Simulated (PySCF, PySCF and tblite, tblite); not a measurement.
# C4H11N: conformers and averaged spectra

Which conformers does C4H11N (`CNC(C)C`) populate, and what do their averaged NMR parameters look like?

Computed with tblite 0.8.0 (tight binding) and PySCF 2.14.0 (DFT, with response routines of our own); each step states its level. Atoms count from 0 throughout.

## 1. The molecule as given

16 atoms, charge 0, multiplicity 1; geometry from: MMFF94s geometry.

Bonds of the start (Å): C0–H5 1.09, C0–H6 1.08, C0–H7 1.10, C0–N1 1.46, C2–C3 1.53, C2–C4 1.54, C2–H9 1.09, C3–H10 1.10, C3–H11 1.11, C3–H12 1.09, C4–H13 1.08, C4–H14 1.10, C4–H15 1.10, N1–C2 1.45, N1–H8 1.03.

## 2. GFN2-xTB relaxation, conformer 1

Job settings and geometry (Å):

```
{"job": {"xc": "GFN2-xTB", "basis": "xTB", "kind": "relax"}, "charge": 0, "multiplicity": 1}
C      2.062200     0.015700     0.129300
N      0.784900    -0.648700     0.384200
C     -0.309700    -0.138900    -0.411700
C     -1.486900    -1.109400    -0.299900
C     -0.767300     1.257700     0.034700
H      2.317100    -0.039800    -0.932200
H      2.850100    -0.473900     0.691400
H      2.041300     1.072200     0.444200
H      0.567400    -0.581900     1.386200
H     -0.028500    -0.103500    -1.466800
H     -1.196900    -2.120400    -0.627900
H     -1.844700    -1.198300     0.744400
H     -2.334500    -0.793400    -0.902100
H     -1.036700     1.274400     1.085200
H      0.017300     2.012200    -0.129200
H     -1.642800     1.584800    -0.536200
```

On the command line:

```sh
$ OMP_NUM_THREADS=1 python ens_run.py task.json out
```

The driver reads the study from task.json and runs its stages one after another.

The log of the run:

```text
step      E/eV     max force
  0    -464.91940    0.874
  1    -464.95434    0.310
  2    -464.96306    0.256
  3    -464.96932    0.162
  4    -464.97233    0.108
  5    -464.97374    0.119
  6    -464.97488    0.110
  7    -464.97602    0.087
  8    -464.97678    0.075
  9    -464.97714    0.039
 10    -464.97714    0.039
 11    -464.97727    0.032
 12    -464.97769    0.035
 13    -464.97781    0.032
 14    -464.97813    0.035
 15    -464.97833    0.045
 16    -464.97858    0.046
 17    -464.97880    0.037
 18    -464.97900    0.037
 19    -464.97916    0.029
 20    -464.97929    0.032
 21    -464.97939    0.023
 22    -464.97946    0.021
 23    -464.97951    0.020
 24    -464.97954    0.014
 25    -464.97957    0.013
 26    -464.97960    0.012
 27    -464.97963    0.016
 28    -464.97967    0.017
 29    -464.97971    0.015
 30    -464.97976    0.017
 31    -464.97981    0.015
 32    -464.97984    0.012
 33    -464.97986    0.011
 34    -464.97988    0.009
 35    -464.97990    0.010
 36    -464.97992    0.013
 37    -464.97994    0.015
 38    -464.97996    0.013
 39    -464.97999    0.013
 40    -464.98001    0.013
 41    -464.98005    0.018
 42    -464.98008    0.015
 43    -464.98011    0.012
 44    -464.98012    0.011
 45    -464.98014    0.010
 46    -464.98016    0.009
 47    -464.98016    0.008
 48    -464.98017    0.008
 49    -464.98018    0.007
 50    -464.98018    0.008
 51    -464.98019    0.007
 52    -464.98019    0.004
 53    -464.98020    0.003
```

Gain 0.061 eV; displacement 0.04 Å root mean square.

GFN2-xTB relaxation, conformer 2:

Job settings and geometry (Å):

```
{"job": {"xc": "GFN2-xTB", "basis": "xTB", "kind": "relax"}, "charge": 0, "multiplicity": 1}
C      2.032000     0.289600    -0.026500
N      0.825900    -0.133700     0.683600
C     -0.335200    -0.275900    -0.175200
C     -1.444400    -0.991900     0.592600
C     -0.866400     1.083900    -0.645000
H      1.915800     1.309300    -0.415800
H      2.265400    -0.383500    -0.853400
H      2.881500     0.302300     0.666300
H      1.031600    -1.041600     1.133000
H     -0.097300    -0.889300    -1.046700
H     -1.745500    -0.440100     1.492300
H     -2.337300    -1.140700    -0.020900
H     -1.114400    -1.991400     0.931000
H     -1.077400     1.747700     0.190300
H     -0.148600     1.598400    -1.302700
H     -1.793200     0.965700    -1.214400
```

The log of the run:

```text
step      E/eV     max force
  0    -464.87758    0.817
  1    -464.90985    0.260
  2    -464.91614    0.206
  3    -464.92158    0.172
  4    -464.92623    0.184
  5    -464.92876    0.138
  6    -464.93036    0.130
  7    -464.93175    0.101
  8    -464.93287    0.100
  9    -464.93357    0.064
 10    -464.93406    0.052
 11    -464.93460    0.056
 12    -464.93514    0.058
 13    -464.93550    0.044
 14    -464.93569    0.025
 15    -464.93569    0.025
 16    -464.93577    0.022
 17    -464.93599    0.025
 18    -464.93602    0.021
 19    -464.93611    0.019
 20    -464.93615    0.018
 21    -464.93620    0.019
 22    -464.93625    0.020
 23    -464.93631    0.018
 24    -464.93638    0.019
 25    -464.93644    0.019
 26    -464.93649    0.019
 27    -464.93655    0.020
 28    -464.93662    0.021
 29    -464.93669    0.022
 30    -464.93674    0.017
 31    -464.93677    0.012
 32    -464.93679    0.009
 33    -464.93680    0.012
 34    -464.93682    0.016
 35    -464.93683    0.013
 36    -464.93685    0.009
 37    -464.93686    0.009
 38    -464.93687    0.009
 39    -464.93688    0.009
 40    -464.93689    0.006
 41    -464.93689    0.006
 42    -464.93690    0.007
 43    -464.93690    0.009
 44    -464.93691    0.007
 45    -464.93691    0.004
```

Relaxing gained 0.059 eV and moved the atoms by 0.04 Å on average (rms).

## 3. GFN2-xTB relaxation, conformer 3

Job settings and geometry (Å):

```
{"job": {"xc": "GFN2-xTB", "basis": "xTB", "kind": "relax"}, "charge": 0, "multiplicity": 1}
C      1.817300    -0.050900    -0.242000
N      0.888100    -0.230000     0.865500
C     -0.517700    -0.022600     0.568300
C     -0.823400     1.405900     0.064000
C     -1.088900    -1.067400    -0.392200
H      1.786400     0.977800    -0.620600
H      1.607000    -0.737400    -1.066900
H      2.836800    -0.235800     0.106300
H      1.017400    -1.180800     1.246400
H     -1.066000    -0.141500     1.519900
H     -1.907400     1.563300     0.019400
H     -0.410700     2.143200     0.758200
H     -0.420000     1.582500    -0.917000
H     -0.876400    -2.081200    -0.045500
H     -2.178600    -0.953600    -0.481500
H     -0.671400    -0.962600    -1.393600
```

The log of the run:

```text
step      E/eV     max force
  0    -464.87464    0.654
  1    -464.89501    0.349
  2    -464.90172    0.276
  3    -464.91092    0.176
  4    -464.91365    0.129
  5    -464.91576    0.126
  6    -464.91716    0.111
  7    -464.91831    0.083
  8    -464.91889    0.058
  9    -464.91933    0.050
 10    -464.91981    0.055
 11    -464.92036    0.055
 12    -464.92082    0.048
 13    -464.92114    0.039
 14    -464.92114    0.039
 15    -464.92128    0.035
 16    -464.92164    0.031
 17    -464.92170    0.028
 18    -464.92189    0.020
 19    -464.92197    0.025
 20    -464.92208    0.027
 21    -464.92219    0.026
 22    -464.92232    0.026
 23    -464.92245    0.032
 24    -464.92257    0.034
 25    -464.92267    0.029
 26    -464.92276    0.025
 27    -464.92286    0.027
 28    -464.92298    0.032
 29    -464.92308    0.027
 30    -464.92316    0.018
 31    -464.92321    0.016
 32    -464.92328    0.020
 33    -464.92335    0.020
 34    -464.92342    0.020
 35    -464.92348    0.021
 36    -464.92356    0.024
 37    -464.92365    0.021
 38    -464.92372    0.019
 39    -464.92376    0.014
 40    -464.92380    0.016
 41    -464.92385    0.018
 42    -464.92389    0.015
 43    -464.92392    0.010
 44    -464.92394    0.008
 45    -464.92395    0.007
 46    -464.92396    0.006
 47    -464.92396    0.005
 48    -464.92397    0.007
 49    -464.92398    0.008
 50    -464.92398    0.007
 51    -464.92399    0.007
 52    -464.92400    0.006
 53    -464.92400    0.006
 54    -464.92401    0.006
 55    -464.92402    0.007
 56    -464.92403    0.008
 57    -464.92404    0.011
 58    -464.92405    0.012
 59    -464.92407    0.012
 60    -464.92409    0.011
 61    -464.92410    0.010
 62    -464.92412    0.008
 63    -464.92413    0.008
 64    -464.92414    0.008
 65    -464.92414    0.008
 66    -464.92415    0.008
 67    -464.92416    0.006
 68    -464.92416    0.006
 69    -464.92417    0.005
 70    -464.92417    0.006
 71    -464.92418    0.007
 72    -464.92418    0.007
 73    -464.92419    0.007
 74    -464.92420    0.005
 75    -464.92420    0.006
 76    -464.92421    0.006
 77    -464.92421    0.004
```

The energy fell by 0.050 eV, and the atoms moved 0.06 Å (root mean square).

## 4. DFT optimisation, start 1: PBE0-D3(BJ)/def2-SVP

Job settings and geometry (Å):

```
{"job": {"kind": "geom", "xc": "PBE0", "basis": "def2-SVP", "d3": "d3bj", "grid": 1, "maxiter": 40}, "charge": 0, "multiplicity": 1}
C      2.059304     0.021289     0.131536
N      0.794455    -0.644535     0.352469
C     -0.332588    -0.123821    -0.403230
C     -1.487902    -1.115729    -0.278049
C     -0.787589     1.276952     0.029613
H      2.294122    -0.022897    -0.932300
H      2.832927    -0.516985     0.678243
H      2.084489     1.074781     0.447219
H      0.568877    -0.641449     1.342982
H     -0.012800    -0.083299    -1.452100
H     -1.151836    -2.109864    -0.558197
H     -1.846166    -1.149448     0.748672
H     -2.311894    -0.824361    -0.923871
H     -1.085510     1.268225     1.077317
H      0.011758     2.003301    -0.098646
H     -1.637246     1.596784    -0.568012
```

The log of the run:

```text
step      E/eV     max force
  0     -5806.50899   0.7760
  1     -5806.55146   0.2312
  2     -5806.55336   0.0724
  3     -5806.55416   0.0295
  4     -5806.55418   0.0275
  5     -5806.55420   0.0042
```

Wall time 25 s (1 thread of Arm Neoverse V2, shared host); peak memory 0.48 GiB.

The energy fell by 0.045 eV, and the atoms moved 0.05 Å (root mean square).

## 5. DFT optimisation, start 2: PBE0-D3(BJ)/def2-SVP

Job settings and geometry (Å):

```
{"job": {"kind": "geom", "xc": "PBE0", "basis": "def2-SVP", "d3": "d3bj", "grid": 1, "maxiter": 40}, "charge": 0, "multiplicity": 1}
C      2.022201     0.281021    -0.022972
N      0.810624    -0.098157     0.672503
C     -0.351003    -0.276846    -0.189301
C     -1.434939    -1.009578     0.596781
C     -0.868732     1.084441    -0.653671
H      1.917995     1.296183    -0.404054
H      2.265059    -0.382575    -0.869071
H      2.852055     0.265885     0.681381
H      0.976566    -0.962020     1.180445
H     -0.093177    -0.878296    -1.085192
H     -1.686331    -0.441641     1.488892
H     -2.329172    -1.127530    -0.009574
H     -1.092287    -1.997655     0.899163
H     -1.039623     1.721089     0.210207
H     -0.154071     1.572233    -1.310654
H     -1.802763     0.962391    -1.196293
```

The log of the run:

```text
step      E/eV     max force
  0     -5806.52232   0.7248
  1     -5806.55854   0.2790
  2     -5806.56041   0.1412
  3     -5806.56262   0.0800
  4     -5806.56358   0.0485
  5     -5806.56363   0.0075
```

Run time: 25 s. Hardware: 1 thread of Arm Neoverse V2, shared host; peak memory 0.49 GiB.

Relaxing gained 0.041 eV and moved the atoms by 0.05 Å on average (rms).

## 6. DFT optimisation, start 3: PBE0-D3(BJ)/def2-SVP

Job settings and geometry (Å):

```
{"job": {"kind": "geom", "xc": "PBE0", "basis": "def2-SVP", "d3": "d3bj", "grid": 1, "maxiter": 40}, "charge": 0, "multiplicity": 1}
C      1.806767    -0.059747    -0.240359
N      0.880363    -0.197593     0.865992
C     -0.536079    -0.031994     0.563741
C     -0.819007     1.389009     0.078981
C     -1.100361    -1.061098    -0.427166
H      1.727370     0.944920    -0.650787
H      1.655250    -0.784429    -1.052980
H      2.816729    -0.188986     0.147020
H      1.018331    -1.103370     1.303976
H     -1.047056    -0.170196     1.525917
H     -1.888055     1.583119     0.108311
H     -0.314079     2.104234     0.722348
H     -0.475795     1.528910    -0.942946
H     -0.879797    -2.074156    -0.093739
H     -2.179090    -0.950781    -0.502452
H     -0.673091    -0.918898    -1.417267
```

The log of the run:

```text
step      E/eV     max force
  0     -5806.45883   0.7973
  1     -5806.49868   0.2523
  2     -5806.49722   0.1184
  3     -5806.50170   0.0385
  4     -5806.50246   0.0279
  5     -5806.50270   0.0250
  6     -5806.50277   0.0117
```

Run time: 29 s. Hardware: 1 thread of Arm Neoverse V2, shared host; peak memory 0.5 GiB.

Relaxing gained 0.044 eV and moved the atoms by 0.06 Å on average (rms).

## 7. Shieldings, conformer 1: PBE0/pcSseg-1 in chloroform

Job settings and geometry (Å):

```
{"job": {"xc": "PBE0", "basis": "pcSseg-1", "solvent": "chloroform", "kind": "nmr", "pop": true}, "charge": 0, "multiplicity": 1}
C      2.049458     0.037067     0.144365
N      0.801619    -0.656244     0.332285
C     -0.341604    -0.136473    -0.396808
C     -1.496336    -1.119188    -0.269746
C     -0.769518     1.275031     0.010491
H      2.334624     0.003002    -0.920557
H      2.847046    -0.472936     0.706440
H      2.061355     1.106034     0.448832
H      0.574770    -0.728997     1.322232
H     -0.038746    -0.104258    -1.460803
H     -1.181840    -2.122583    -0.590280
H     -1.832485    -1.188764     0.779209
H     -2.361289    -0.805181    -0.873297
H     -1.099122     1.289155     1.063582
H      0.052390     1.999339    -0.095481
H     -1.607922     1.633941    -0.606820
```

The log of the run:

```text
coarse grid: 12232 points
cycle   1  E = -213.4345910919  dE =  2.462e-01  |g| = 3.973e-01  |ddm| = 3.208e+00
cycle   2  E = -213.4300502330  dE =  4.541e-03  |g| = 4.328e-01  |ddm| = 7.474e-01
cycle   3  E = -213.4762745458  dE = -4.622e-02  |g| = 3.866e-02  |ddm| = 3.956e-01
cycle   4  E = -213.4764903066  dE = -2.158e-04  |g| = 2.005e-02  |ddm| = 4.072e-02
cycle   5  E = -213.4765722363  dE = -8.193e-05  |g| = 3.838e-03  |ddm| = 1.696e-02
cycle   6  E = -213.4765752176  dE = -2.981e-06  |g| = 7.560e-04  |ddm| = 3.538e-03
final grid: 114920 points
cycle   7  E = -213.5056594340  dE = -3.070e-05  |g| = 8.449e-03  |ddm| = 2.450e-02
cycle   8  E = -213.5056540731  dE =  5.361e-06  |g| = 9.701e-03  |ddm| = 1.585e-02
cycle   9  E = -213.5056780379  dE = -2.396e-05  |g| = 5.038e-04  |ddm| = 8.462e-03
cycle  10  E = -213.5056780849  dE = -4.704e-08  |g| = 1.911e-04  |ddm| = 4.807e-04
cycle  11  E = -213.5056780924  dE = -7.514e-09  |g| = 3.259e-05  |ddm| = 1.533e-04
cycle  12  E = -213.5056780926  dE = -1.787e-10  |g| = 1.499e-05  |ddm| = 3.603e-05
converged SCF energy = -213.5056780926

GIAO shielding tensors (ppm)
atom      isotropic    diamagn.    paramagn.     s11        s22        s33       span
  0 C      149.856     244.076     -94.220    129.996    135.002    184.570     54.575
  1 N      212.263     321.627    -109.364    169.211    206.902    260.677     91.466
  2 C      133.264     243.769    -110.505    118.401    122.800    158.592     40.191
  3 C      158.236     246.900     -88.664    137.004    151.329    186.374     49.369
  4 C      165.320     249.434     -84.114    141.020    167.639    187.300     46.279
  5 H       29.201      29.277      -0.076     25.053     26.819     35.731     10.677
  6 H       28.601      28.026       0.575     24.109     26.256     35.438     11.329
  7 H       28.585      29.664      -1.080     23.511     27.404     34.839     11.328
  8 H       31.957      34.801      -2.844     23.681     32.243     39.947     16.266
  9 H       28.922      32.129      -3.206     26.383     27.244     33.141      6.758
 10 H       30.003      29.445       0.558     26.073     27.607     36.329     10.256
 11 H       30.507      30.272       0.235     27.602     28.670     35.247      7.645
 12 H       30.157      29.330       0.827     25.939     27.884     36.649     10.710
 13 H       31.127      31.137      -0.010     28.265     28.654     36.461      8.196
 14 H       29.361      31.007      -1.646     24.346     28.882     34.855     10.509
 15 H       30.400      30.319       0.080     26.329     27.924     36.945     10.616
```

Run time: 13 s. Hardware: 1 thread of Arm Neoverse V2, shared host; peak memory 0.79 GiB.

Key values: HOMO -6.21 eV, LUMO 1.59 eV; dipole 1.11 D.

The fields below are evaluated on a grid from the run's orbitals.

Frontier orbitals at PBE0/pcSseg-1, with the share of their density that lies nearest to each atom:

```csv
orbital,energy (eV),lies on
HOMO,-6.21,N1 61 %; H7 9 %; H8 7 %
LUMO,1.59,"5 H atoms about 9 % each; H9, H12 about 8 % each; 4 H atoms about 6 % each"
```

ELF in a plane through or near 7 of the atoms.

Values, 10 rows by 14 columns:
```
0.00 0.00 0.00 0.00 0.00 0.00 0.00 0.00 0.00 0.00 0.00 0.00 0.00 0.00
0.00 0.00 0.00 0.00 0.00 0.00 0.05 0.03 0.02 0.01 0.00 0.00 0.00 0.00
0.00 0.00 0.00 0.00 0.00 0.22 0.99 0.69 0.60 0.91 0.09 0.00 0.00 0.00
0.00 0.00 0.01 0.67 0.85 0.03 0.99 0.67 0.81 0.96 0.13 0.00 0.00 0.00
0.00 0.00 0.03 0.81 1.00 0.50 0.09 0.87 0.67 0.05 0.06 0.07 0.00 0.00
0.00 0.00 0.16 0.56 0.70 0.70 0.74 0.40 0.92 0.52 0.96 0.89 0.01 0.00
0.00 0.00 0.74 0.97 0.64 0.58 0.89 0.34 0.57 0.34 0.52 0.24 0.00 0.00
0.00 0.00 0.02 0.24 0.02 0.29 0.86 0.06 0.94 0.99 0.40 0.01 0.00 0.00
0.00 0.00 0.00 0.00 0.00 0.00 0.00 0.00 0.30 0.58 0.04 0.00 0.00 0.00
0.00 0.00 0.00 0.00 0.00 0.00 0.00 0.00 0.00 0.00 0.00 0.00 0.00 0.00
```
The map spans 10.8 Å across and 9.1 Å up, centred on the molecule. Atoms in the plane (x, y in Å): C0 (-2.0, -0.3), C2 (0.4, -0.1), C3 (1.7, -0.9), C4 (0.5, 1.4), H7 (-2.3, 0.7), H10 (1.6, -1.9), H14 (-0.4, 2.0).

On the surface of density 0.002 e/bohr³ the electrostatic potential runs from -1.71 V near N1 to 1.18 V near H8.

## 8. Single-point energy, conformer 1: PBE0/def2-TZVP in chloroform

The job, as its differences from that of step 7:

```diff
@@ -1,2 +1,2 @@
-{"job": {"xc": "PBE0", "basis": "pcSseg-1", "solvent": "chloroform", "kind": "nmr", "pop": true}, "charge": 0, "multiplicity": 1}
+{"job": {"xc": "PBE0", "basis": "def2-TZVP", "solvent": "chloroform", "kind": "sp"}, "charge": 0, "multiplicity": 1}
 C      2.049458     0.037067     0.144365
```

The log of the run:

```text
coarse grid: 12232 points
cycle   1  E = -213.5777006342  dE =  2.318e-01  |g| = 4.167e-01  |ddm| = 2.575e+00
cycle   2  E = -213.5691332934  dE =  8.567e-03  |g| = 4.688e-01  |ddm| = 8.899e-01
cycle   3  E = -213.6226738420  dE = -5.354e-02  |g| = 4.675e-02  |ddm| = 5.331e-01
cycle   4  E = -213.6229752473  dE = -3.014e-04  |g| = 2.686e-02  |ddm| = 5.573e-02
cycle   5  E = -213.6231224185  dE = -1.472e-04  |g| = 4.087e-03  |ddm| = 2.227e-02
cycle   6  E = -213.6231257958  dE = -3.377e-06  |g| = 1.016e-03  |ddm| = 3.505e-03
final grid: 114920 points
cycle   7  E = -213.6102155124  dE = -7.096e-05  |g| = 8.738e-03  |ddm| = 6.003e-02
cycle   8  E = -213.6102092315  dE =  6.281e-06  |g| = 1.002e-02  |ddm| = 1.809e-02
cycle   9  E = -213.6102344235  dE = -2.519e-05  |g| = 6.619e-04  |ddm| = 9.370e-03
cycle  10  E = -213.6102345001  dE = -7.662e-08  |g| = 3.109e-04  |ddm| = 7.881e-04
cycle  11  E = -213.6102345197  dE = -1.955e-08  |g| = 4.890e-05  |ddm| = 2.296e-04
cycle  12  E = -213.6102345201  dE = -4.223e-10  |g| = 2.132e-05  |ddm| = 5.695e-05
converged SCF energy = -213.6102345201
```

Wall time 8.5 s (1 thread of Arm Neoverse V2, shared host); peak memory 0.89 GiB.

In short: HOMO -6.25 eV, LUMO 1.31 eV; dipole 1.06 D.

## 9. Shieldings, conformer 2: PBE0/pcSseg-1 in chloroform

Job settings and geometry (Å):

```
{"job": {"xc": "PBE0", "basis": "pcSseg-1", "solvent": "chloroform", "kind": "nmr", "pop": false}, "charge": 0, "multiplicity": 1}
C      2.016309     0.286016    -0.022158
N      0.815880    -0.127294     0.659851
C     -0.361040    -0.279794    -0.176951
C     -1.438862    -1.002739     0.615161
C     -0.859507     1.075189    -0.662491
H      1.933955     1.329345    -0.364982
H      2.274525    -0.330463    -0.912311
H      2.869329     0.248999     0.671904
H      0.987811    -1.001334     1.149759
H     -0.130929    -0.894312    -1.080865
H     -1.705353    -0.421636     1.512081
H     -2.346024    -1.148550     0.010365
H     -1.093395    -1.996770     0.943922
H     -1.095111     1.719182     0.199587
H     -0.109320     1.593350    -1.278262
H     -1.765867     0.959758    -1.276019
```

The log of the run:

```text
coarse grid: 12232 points
cycle   1  E = -213.4356612797  dE =  2.560e-01  |g| = 3.974e-01  |ddm| = 3.216e+00
cycle   2  E = -213.4285090314  dE =  7.152e-03  |g| = 4.452e-01  |ddm| = 7.589e-01
cycle   3  E = -213.4773338400  dE = -4.882e-02  |g| = 3.952e-02  |ddm| = 4.128e-01
cycle   4  E = -213.4775489298  dE = -2.151e-04  |g| = 2.172e-02  |ddm| = 4.199e-02
cycle   5  E = -213.4776466048  dE = -9.768e-05  |g| = 3.015e-03  |ddm| = 1.839e-02
cycle   6  E = -213.4776483777  dE = -1.773e-06  |g| = 7.965e-04  |ddm| = 2.770e-03
final grid: 114920 points
cycle   7  E = -213.5061916574  dE = -3.238e-05  |g| = 8.644e-03  |ddm| = 2.527e-02
cycle   8  E = -213.5061855156  dE =  6.142e-06  |g| = 1.004e-02  |ddm| = 1.618e-02
cycle   9  E = -213.5062111306  dE = -2.561e-05  |g| = 5.694e-04  |ddm| = 8.752e-03
cycle  10  E = -213.5062111916  dE = -6.101e-08  |g| = 2.017e-04  |ddm| = 5.507e-04
cycle  11  E = -213.5062111998  dE = -8.222e-09  |g| = 3.606e-05  |ddm| = 1.713e-04
cycle  12  E = -213.5062112001  dE = -2.351e-10  |g| = 1.551e-05  |ddm| = 4.370e-05
converged SCF energy = -213.5062112001

GIAO shielding tensors (ppm)
atom      isotropic    diamagn.    paramagn.     s11        s22        s33       span
  0 C      148.919     244.293     -95.374    118.823    143.384    184.551     65.728
  1 N      208.385     320.931    -112.546    169.050    201.079    255.026     85.976
  2 C      132.705     243.972    -111.267    111.602    127.707    158.807     47.206
  3 C      158.463     247.604     -89.142    137.941    150.659    186.789     48.848
  4 C      162.812     248.416     -85.604    142.249    159.999    186.187     43.939
  5 H       28.723      29.756      -1.033     24.092     27.501     34.576     10.484
  6 H       29.147      29.185      -0.038     24.883     26.513     36.045     11.162
  7 H       28.622      28.097       0.525     24.207     26.259     35.400     11.193
  8 H       31.097      34.428      -3.331     21.382     31.818     40.092     18.710
  9 H       28.885      32.157      -3.272     26.193     27.015     33.447      7.254
 10 H       30.313      30.060       0.254     27.391     28.243     35.306      7.915
 11 H       30.178      29.505       0.673     25.935     27.927     36.673     10.738
 12 H       30.266      30.145       0.121     26.129     27.996     36.672     10.543
 13 H       30.808      30.480       0.328     27.833     28.285     36.307      8.474
 14 H       29.694      30.865      -1.171     24.737     28.985     35.359     10.623
 15 H       30.405      30.163       0.242     26.342     28.097     36.775     10.433
```

Wall time 8.6 s (1 thread of Arm Neoverse V2, shared host); peak memory 0.86 GiB.

Key values: HOMO -6.33 eV, LUMO 1.56 eV; dipole 1.19 D.

(Continued in part 2 of 4.)
